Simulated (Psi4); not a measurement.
# CH3Al (SMILES C[Al]) at HF/cc-pVTZ

What is the vertical ionisation energy of CH3Al at HF/cc-pVTZ? 

Program for the calculation: Psi4 1.11.

1 further run of the same task is left out (set aside as unsound or not needed).

## (1) The system as given

The species is CH3Al (5 atoms), meant as a singlet with charge 0. SMILES: `C[Al]`. The shape is that of a PBE0-D4/def2-TZVP optimisation.

Bond lengths: C1–Al2 1.988 Å, C1–H3 1.098 Å, C1–H4 1.098 Å, C1–H5 1.098 Å. Angles: Al2–C1–H3 111.8°, Al2–C1–H4 111.8°, Al2–C1–H5 111.8°, H3–C1–H4 107.1°, H3–C1–H5 107.1°, H4–C1–H5 107.1°.

## (2) Energy and gradient at HF/cc-pVTZ

input.dat

```
memory 2200 MB

molecule m {
  0 1
  C
  Al 1 1.988132
  H 1 1.09803 2 111.78686
  H 1 1.098035 3 107.05989 2 -122.7344
  H 1 1.098033 3 107.06034 4 -114.53073
  units angstrom
  symmetry c1
}

set {
  reference     rhf
  puream        true
  e_convergence 1e-09
  d_convergence 1e-08
  scf_type      pk
}

result, w = gradient("hf/cc-pVTZ", return_wfn=True)
oeprop(w, "QUADRUPOLE", "LOWDIN_CHARGES", "WIBERG_LOWDIN_INDICES", title="HF")
```

The run is started by

```console
psi4 input.dat output.dat -n 1
```

output.dat:

```text
[...]
  Running in c1 symmetry.
[...]
  Nuclear repulsion =   38.261471409279508
[...]
  Multiplicity = 1
[...]
  Nalpha       = 11
  Nbeta        = 11
[...]
    Number of basis functions: 106
[...]
   @RHF iter   1:  -281.42523385485310   -6.71057e-01   4.01607e-03 ADIIS/DIIS
[...]
   @RHF iter  10:  -281.52535313331271   -1.04592e-11   3.69745e-09 DIIS
[...]
    Orbital Energies [Eh]
    ---------------------
    Doubly Occupied:
       1A    -58.473740     2A    -11.181812     3A     -4.885795
       4A     -3.195362     5A     -3.195362     6A     -3.194298
       7A     -0.912603     8A     -0.532930     9A     -0.532928
      10A     -0.471641    11A     -0.278573
[...]
  @RHF Final Energy:  -281.52535313331271
   => Energetics <=
    Nuclear Repulsion Energy =             38.2614714092795083
    One-Electron Energy =                -465.8635636298838563
    Two-Electron Energy =                 146.0767390872916280
    Total Energy =                       -281.5253531333127057
[...]
  -Total Gradient:
     Atom            X                  Y                   Z
    ------   -----------------  -----------------  -----------------
       1       -0.000001402823     0.000001919170     0.008106416526
       2       -0.000000007941    -0.000000127144    -0.003059813408
       3        0.000000420341     0.004685567925    -0.001681943385
       4        0.004060473204    -0.002343691588    -0.001682652582
       5       -0.004059482781    -0.002343668361    -0.001682007152
[...]
 Multipole Moments:
 ------------------------------------------------------------------------------------
     Multipole            Electronic (a.u.)      Nuclear  (a.u.)        Total (a.u.)
 ------------------------------------------------------------------------------------
 L = 1.  Multiply by 2.5417464519 to convert [e a0] to [Debye]
 Dipole X            :         -0.0000076            0.0000075           -0.0000002
 Dipole Y            :          0.0000152           -0.0000115            0.0000037
 Dipole Z            :          4.9944131           -5.3419220           -0.3475089
 Magnitude           :                                                    0.3475089
 L = 2.  Multiply by 1.3450342976 to convert [e a0^2] to [Debye ang]
 Quadrupole XX       :        -19.8787669            5.5687133          -14.3100537
 Quadrupole XY       :         -0.0000063            0.0000128            0.0000065
[...]
```

Wall time 22 s (1 thread of Intel Xeon Platinum 8259CL at 2.50GHz (Skylake/Cascade Lake), shared host); peak memory 0.64 GiB.

## (3) The doublet cation: the energy at UHF/cc-pVTZ

run.py

```python
import psi4

psi4.set_memory('2200 MB')
psi4.set_num_threads(1)
psi4.set_output_file('run.log', False)

m = psi4.geometry("""
1 2
C
Al 1 1.988132
H 1 1.09803 2 111.78686
H 1 1.098035 3 107.05989 2 -122.7344
H 1 1.098033 3 107.06034 4 -114.53073
symmetry c1
no_reorient
no_com
""")

psi4.set_options({
    'basis': 'cc-pVTZ',
    'reference': 'uhf',
    'puream': True,
    'e_convergence': 1e-09,
    'd_convergence': 1e-08,
    'scf_type': 'pk',
    'maxiter': 100,
})

e, wfn = psi4.energy("hf", return_wfn=True)
psi4.oeprop(wfn, "MAYER_INDICES", "DIPOLE", "LOWDIN_CHARGES")
print(f'total energy {e:.8f} hartree = {e * 27.211386:.5f} eV')
```

The run is started by

```console
python run.py
```

run.log:

```text
[...]
  Running in c1 symmetry.
[...]
  Nuclear repulsion =   38.261471409279508
[...]
  Multiplicity = 2
[...]
  Nalpha       = 11
  Nbeta        = 10
[...]
    Number of basis functions: 106
[...]
   @UHF iter   1:  -281.15940363863552   -4.05226e-01   3.73801e-03 DIIS/ADIIS
[...]
   @UHF iter  14:  -281.27598823625084   -5.05906e-12   3.27308e-09 DIIS
[...]
   @S^2 Observed:                7.823902670E-01
[...]
    Orbital Energies [Eh]
    ---------------------
    Alpha Occupied:
       1A    -58.779865     2A    -11.437484     3A     -5.189519
       4A     -3.500798     5A     -3.496786     6A     -3.496786
       7A     -1.156747     8A     -0.759697     9A     -0.759696
      10A     -0.743488    11A     -0.587391
    Alpha Virtual:
      12A     -0.179393    13A     -0.179392    14A     -0.078554
      15A      0.006105    16A      0.027028    17A      0.027028
      18A      0.049467    19A      0.066401    20A      0.066401
      21A      0.086908    22A      0.086908    23A      0.115792
      24A      0.129790    25A      0.129790    26A      0.265637
[...]
  @UHF Final Energy:  -281.27598823625084
   => Energetics <=
    Nuclear Repulsion Energy =             38.2614714092795083
    One-Electron Energy =                -460.0297381831773009
    Two-Electron Energy =                 140.4922785376469676
    Total Energy =                       -281.2759882362507824
  UHF NO Occupations:
  HONO-2 :    9  A 1.9997296
  HONO-1 :   10  A 1.9842776
[...]
 Multipole Moments:
 ------------------------------------------------------------------------------------
     Multipole            Electronic (a.u.)      Nuclear  (a.u.)        Total (a.u.)
 ------------------------------------------------------------------------------------
 L = 1.  Multiply by 2.5417464519 to convert [e a0] to [Debye]
 Dipole X            :         -0.0000064            0.0000075            0.0000011
 Dipole Y            :          0.0000098           -0.0000115           -0.0000016
 Dipole Z            :          6.0705543           -5.3419220            0.7286323
 Magnitude           :                                                    0.7286323
[...]
```

The script printed:

```text
total energy -281.27598824 hartree = -7653.90949 eV
```

Wall time 8.1 s (1 thread of Intel Xeon Platinum 8259CL at 2.50GHz (Skylake/Cascade Lake), shared host); peak memory 0.64 GiB.

## (4) Outcome

At HF/cc-pVTZ:

| quantity | value |
| --- | --- |
| singlet CH3Al: total energy | -281.52535 Eh |
| singlet CH3Al: dipole moment | 0.88 D |
| singlet CH3Al: HOMO energy | -7.58 eV |
| singlet CH3Al: LUMO energy | 1.22 eV |
| singlet CH3Al: HOMO–LUMO gap | 8.80 eV |
| singlet CH3Al: largest force on an atom | 0.417 eV/Å |
| doublet cation: total energy | -281.27599 Eh |
| doublet cation: HOMO energy (highest over α and β) | -15.98 eV |
| doublet cation: LUMO energy (lowest over α and β) | -6.07 eV |
| doublet cation: ⟨S²⟩ | 0.782 |
| vertical ionisation energy (to the doublet cation) | 6.786 eV |

Removing an electron at fixed nuclei costs 6.79 eV (655 kJ/mol). The largest force (singlet CH3Al) is 0.42 eV/Å: the shape isn't a stationary point for this species at this level. −ε(HOMO) before ionisation, 7.58 eV, is 0.79 eV above this ionisation energy.
